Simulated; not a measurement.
# Volume per atom (Å³) in related cells

A. CaF2 (fluorite, Fm-3m)
B. BaF2 (fluorite, Fm-3m)

Computed with an electronic-structure code (plane waves, PAW), its PAW set soft_1. Each column's cells are at rest at that level. Cells are local rest points, mostly with their start's symmetry.

```tsv
system	PBE
A	13.95
B	20.30
```

With PBE the value of B exceeds that of A by 6.35 Å³.

The program is a first-principles code.
